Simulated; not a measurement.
We consider solid ammonia, described by PBE-D4 (PAW).

Run with plane-wave cutoff 520 eV, 8×8×8 k mesh, Fermi–Dirac smearing 0.01 eV, scalar-relativistic PAW data made under PBE.

Computed at the level's own relaxed cell.

```xyz
16
Lattice="5.0234 0.0000 0.0000 0.0000 5.0234 0.0000 0.0000 0.0000 5.0234" Properties=species:S:1:pos:R:3 pbc="T T T"
H      3.6514     3.0143     0.6824
H      1.1397     4.5208     4.3410
H      3.1941     3.8837     2.0091
H      0.5026     1.8293     1.3720
H      0.6824     3.6514     3.0143
H      4.3410     1.1397     4.5208
H      1.8293     1.3720     0.5026
H      2.0091     3.1941     3.8837
H      3.0143     0.6824     3.6514
H      4.5208     4.3410     1.1397
H      1.3720     0.5026     1.8293
H      3.8837     2.0091     3.1941
N      4.0079     3.5273     1.4961
N      1.4961     4.0079     3.5273
N      1.0156     1.0156     1.0156
N      3.5273     1.4961     4.0079
```

List the 29 lowest band energies at Γ above −25 eV (eV, relative to the valence band maximum), grouping those that round alike.

At Γ: -15.63, -14.85 (×3), -5.91 (×3), -4.97 (×2), -4.71 (×3), -0.52 (×3), 0.00, 4.45, 7.58 (×3), 9.09 (×3), 11.34 (×3), 12.02 (×3).
